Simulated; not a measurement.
Born–Oppenheimer molecular dynamics of ClH5Si (7 atoms, charge 0, multiplicity 1). It starts at the highest image of a converged band. Of that band: A vibrational analysis at the climbing image gives 2 clearly imaginary modes (952i, 137i cm⁻¹): a point of higher order, so a lower path passes nearby.

These are results of an electronic-structure code, RKS PBE-D4/def2-SVP, not measurements.

- ensemble: NVE (velocity Verlet)
- time step: 0.5 fs
- steps asked: 200
- starting velocities drawn for: 100 K
- seed: 9607

First frame:

```xyz
7
Properties=species:S:1:pos:R:3
Si -0.197 0.000 -0.067
Cl -0.054 0.000 2.520
H 1.298 0.000 0.091
H -0.560 1.258 -0.804
H -0.560 -1.258 -0.804
H -1.748 0.000 0.630
H -1.284 0.000 1.516
```

Question: How far do the bonds stretch over the last three quarters of this one trajectory? (Pairs bonded in most of those frames.)

Answer: 
| bond | mean (Å) | spread (Å) | shortest | longest |
| --- | --- | --- | --- | --- |
| Si1–H3 | 1.499 | 0.026 | 1.45 | 1.54 |
| Si1–H4 | 1.507 | 0.022 | 1.47 | 1.54 |
| Si1–H5 | 1.507 | 0.013 | 1.49 | 1.53 |
| Si1–H6 | 1.502 | 0.007 | 1.49 | 1.51 |
| Cl2–H7 | 1.303 | 0.005 | 1.29 | 1.31 |

Mean temperature of the second half: 2149 K. The conserved energy stayed within 0.044 meV per atom of its start (net change 0.005 meV per atom), so the integration is sound. The kinetic energy rose, since the run started high on the potential surface and went downhill. It ends in pieces (ClH + H4Si), so much of that is their flight and rotation, not heat. A run of 0.1 ps of so small a system gives no equilibrium averages. The orbitals stay closed-shell, which can raise the energy where a bond breaks towards radicals; this wasn't checked here.

Time of the run: 3.7 min on 1 thread of Arm Neoverse V1 (shared host), peak memory 0.098 GiB.
